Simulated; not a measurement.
Born–Oppenheimer molecular dynamics of BH3N (5 atoms, charge 0, multiplicity 2). It starts at the highest image of a converged band, a first-order saddle point between two minima.

All numbers below come from UKS PBE0-D4/def2-TZVP.

```json
{
  "ensemble": "NVE (velocity Verlet)",
  "time step": "0.5 fs",
  "steps asked": "200",
  "starting velocities drawn for": "100 K",
  "seed": "12373"
}
```

Frames 2.5 fs apart, positions in Å, forces in eV/Å.

Velocities at 15 fs (Å/ps):

```
B -1.63 -10.75 5.68
N -6.94 1.46 -6.35
H 29.30 20.13 38.31
H 81.48 100.59 -43.03
H 3.17 -25.68 32.03
```

```xyz
5
Properties=species:S:1:pos:R:3:forces:R:3 time_fs=15 energy_less_start_eV=-1.316 T=3490
B -0.263 -0.672 0.213 0.32 0.73 -0.80
N 0.387 0.467 -0.319 -2.28 1.53 -2.44
H -0.321 -1.336 1.231 0.44 0.72 -0.28
H -0.005 0.980 -1.241 0.93 -2.50 2.34
H 0.763 1.305 0.102 0.59 -0.48 1.18
5
Properties=species:S:1:pos:R:3:forces:R:3 time_fs=17.5 energy_less_start_eV=-1.111 T=2965
B -0.265 -0.697 0.225 0.65 1.50 -1.42
N 0.365 0.475 -0.340 -0.91 2.13 -1.32
H -0.236 -1.262 1.315 0.30 0.79 -0.58
H 0.216 1.141 -1.270 -0.21 -3.53 2.63
H 0.786 1.224 0.216 0.18 -0.89 0.69
5
Properties=species:S:1:pos:R:3:forces:R:3 time_fs=20 energy_less_start_eV=-1.350 T=3567
B -0.265 -0.712 0.228 0.94 2.05 -1.95
N 0.339 0.490 -0.365 0.47 -0.34 4.03
H -0.134 -1.143 1.365 0.08 0.59 -0.53
H 0.427 1.107 -1.158 -0.91 -1.13 -0.79
H 0.819 1.091 0.367 -0.58 -1.18 -0.76
5
Properties=species:S:1:pos:R:3:forces:R:3 time_fs=22.5 energy_less_start_eV=-1.129 T=3010
B -0.259 -0.717 0.221 0.99 2.06 -1.98
N 0.315 0.504 -0.372 -0.55 -3.45 7.63
H -0.026 -0.989 1.384 -0.21 0.21 -0.38
H 0.600 1.016 -1.105 0.37 1.34 -3.74
H 0.820 0.894 0.475 -0.61 -0.15 -1.52
5
Properties=species:S:1:pos:R:3:forces:R:3 time_fs=25 energy_less_start_eV=-0.970 T=2598
B -0.248 -0.710 0.203 0.58 1.16 -1.23
N 0.289 0.505 -0.352 1.19 -0.47 -0.33
H 0.068 -0.824 1.379 -0.59 -0.33 -0.26
H 0.767 0.969 -1.218 -1.90 -1.75 2.16
H 0.792 0.692 0.503 0.72 1.40 -0.34
5
Properties=species:S:1:pos:R:3:forces:R:3 time_fs=27.5 energy_less_start_eV=-0.629 T=1724
B -0.233 -0.697 0.179 0.04 0.04 -0.02
N 0.268 0.503 -0.331 1.96 0.39 -2.65
H 0.126 -0.680 1.360 -0.99 -1.05 -0.05
H 0.832 0.837 -1.232 -2.32 -1.25 2.59
H 0.803 0.566 0.507 1.31 1.88 0.12
5
Properties=species:S:1:pos:R:3:forces:R:3 time_fs=30 energy_less_start_eV=-0.644 T=1752
B -0.218 -0.684 0.154 -0.47 -0.96 1.36
N 0.256 0.502 -0.319 1.11 0.34 2.23
H 0.127 -0.597 1.339 -1.23 -1.62 0.24
H 0.773 0.638 -1.118 0.62 0.62 -2.63
H 0.882 0.550 0.508 -0.03 1.62 -1.20
5
Properties=species:S:1:pos:R:3:forces:R:3 time_fs=32.5 energy_less_start_eV=-0.783 T=2109
B -0.206 -0.676 0.137 -1.05 -1.87 2.31
N 0.248 0.504 -0.299 2.22 1.60 0.74
H 0.056 -0.608 1.330 -1.05 -1.56 0.29
H 0.738 0.461 -1.138 0.44 0.68 -2.42
H 0.964 0.629 0.445 -0.56 1.16 -0.93
5
Properties=species:S:1:pos:R:3:forces:R:3 time_fs=35 energy_less_start_eV=-0.958 T=2571
B -0.200 -0.679 0.133 -1.14 -1.75 2.33
N 0.250 0.512 -0.277 3.62 0.73 -5.04
H -0.077 -0.711 1.337 -0.60 -1.07 0.11
H 0.726 0.332 -1.285 -1.70 1.35 2.56
H 1.018 0.779 0.331 -0.18 0.74 0.04
5
Properties=species:S:1:pos:R:3:forces:R:3 time_fs=37.5 energy_less_start_eV=-1.298 T=3445
B -0.200 -0.690 0.141 -0.74 -0.56 2.17
N 0.266 0.522 -0.275 2.81 -0.54 -4.17
H -0.246 -0.877 1.350 -0.19 -0.46 -0.45
H 0.624 0.282 -1.303 -1.07 1.57 2.46
H 1.054 0.971 0.213 -0.81 -0.01 -0.01
5
Properties=species:S:1:pos:R:3:forces:R:3 time_fs=40 energy_less_start_eV=-1.426 T=3770
B -0.204 -0.705 0.162 -0.32 0.64 1.80
N 0.295 0.531 -0.288 0.70 -0.40 2.69
H -0.425 -1.069 1.335 0.30 0.27 -0.97
H 0.466 0.318 -1.202 0.72 0.41 -3.44
H 1.042 1.161 0.095 -1.41 -0.92 -0.09
5
Properties=species:S:1:pos:R:3:forces:R:3 time_fs=42.5 energy_less_start_eV=-1.391 T=3673
B -0.210 -0.716 0.192 0.07 1.45 0.57
N 0.327 0.537 -0.293 -0.47 -2.19 1.26
H -0.587 -1.247 1.266 0.76 0.88 -0.84
H 0.334 0.387 -1.266 0.29 0.51 -1.49
H 0.954 1.303 -0.025 -0.65 -0.65 0.50
```

Of the whole run (100 fs, mean temperature of the second half 2471 K): The conserved energy stayed within 1.2 meV per atom of its start (net change -0.37 meV per atom), so the integration is sound. The kinetic energy rose, since the run started high on the potential surface and went downhill. A run of 0.1 ps of so small a system gives no equilibrium averages.

The run took 2 min on 2 threads of AMD EPYC 7R13 Processor (Zen 3), on a shared host, peak memory 0.15 GiB.
